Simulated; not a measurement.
## Rock-salt MgSe: smallest direct gap on the k points sampled by level of theory

No measured gap is given for comparison.

| level (code) | value (eV) |
|---|---|
| LDA+SOC | 2.20 |
| PBE | 2.57 |
| r²SCAN+SOC | 3.35 |
| HSE06+SOC | 3.42 |
| Hartree–Fock | 10.13 |
| G0W0@LDA | 3.80 |
| G0W0@PBE | 3.91 |

At these levels the smallest gap is indirect and lower: LDA+SOC 1.51, PBE 1.82, r²SCAN+SOC 2.35, HSE06+SOC 2.52, Hartree–Fock 8.64, G0W0@LDA 3.11, G0W0@PBE 3.21 eV. Computed values are for a static lattice. Spin–orbit coupling is included only where a level's name says +SOC; with heavier elements it mostly lowers gaps and can invert bands.  Values are at the measured cell. Cutoffs and k meshes differ between the levels. The program's density-functional and Hartree–Fock values are scalar-relativistic unless marked +SOC, with PAW data made under PBE.

The program is a quantum-chemistry and plane-wave code.
